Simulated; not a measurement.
Diatomic OH, multiplicity 2 (the spin of the measured ground state).

D_e counts from the fitted minimum to each atom's lowest state at the same level, without counterpoise.

The values were computed with Gaussian orbitals. Each number belongs to the level named beside it.

The comparison value is 4.642 eV (measured D0 [from 0 K enthalpies of formation in NIST CCCBDB] plus the zero-point energy at CCSD(T)/CBS(aug-cc-pVTZ, aug-cc-pVQZ); spin–orbit terms not removed).

Order these levels by the size of their error in the bond energy D_e, smallest first: CAM-B3LYP/def2-TZVPP, r2SCAN/def2-TZVPP, B97M-V/def2-TZVPP, BHLYP/def2-TZVPP, wB97X-V/def2-TZVPP. Give each level's value less the comparison value.

B97M-V/def2-TZVPP (-0.012 eV), wB97X-V/def2-TZVPP (-0.019 eV), CAM-B3LYP/def2-TZVPP (0.031 eV), r2SCAN/def2-TZVPP (0.040 eV), BHLYP/def2-TZVPP (-0.231 eV)
